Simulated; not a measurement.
The cluster C₆H₄. Charge 0, multiplicity 1. Geometry B3LYP-D4/def2-SVP, that of the neutral singlet.

Cartesian coordinates in Å:
```
C -0.983 0.392 -0.397
C 0.139 0.398 -1.210
C -0.525 -0.216 0.977
C 1.218 -0.142 -0.468
C -1.777 0.207 0.683
C 0.822 -0.509 0.840
H 2.234 -0.260 -0.859
H -2.793 0.325 1.074
H 0.193 0.752 -2.240
H 1.471 -0.946 1.600
```

The structure comes from a short search, and lower isomers may exist.

Q: Estimate the orbital energies around the gap (eV) with PBE-D4/def2-TZVP, r2SCAN-D4/def2-TZVP, PBE0-D4/def2-TZVP.

A: 
```
orbital  PBE-D4/def2-TZVP  r2SCAN-D4/def2-TZVP  PBE0-D4/def2-TZVP
 HOMO−5            -10.16               -10.52             -11.65
 HOMO−4             -9.90               -10.32             -11.52
 HOMO−3             -9.50                -9.85             -11.04
 HOMO−2             -7.09                -7.29              -8.13
 HOMO−1             -5.98                -6.17              -7.16
   HOMO             -5.68                -5.82              -6.66
   LUMO             -1.95                -1.76              -1.01
 LUMO+1             -0.07                 0.23               0.97
 LUMO+2              0.73                 1.03               1.75
 LUMO+3              1.06                 1.86               1.91
 LUMO+4              1.33                 1.98               2.15
 LUMO+5              1.52                 2.25               2.74
 β HOMO             -5.68                -5.82              -6.66
 β LUMO             -1.95                -1.76              -1.01
```

Wall time of the runs with 10 atoms in the input: PBE-D4/def2-TZVP single point, 4.3 s; PBE0-D4/def2-TZVP single point, 7 s; r2SCAN-D4/def2-TZVP single point, 9.5 s. They ran on 4 threads of Arm Neoverse N1. Launch command: `dft run in.yaml --threads 4 --pin off --events-out ev --progress --plain --max-ram 8704MiB`. This isn't a like-for-like benchmark. The hosts were shared, so the times are rough. The program was a development build.
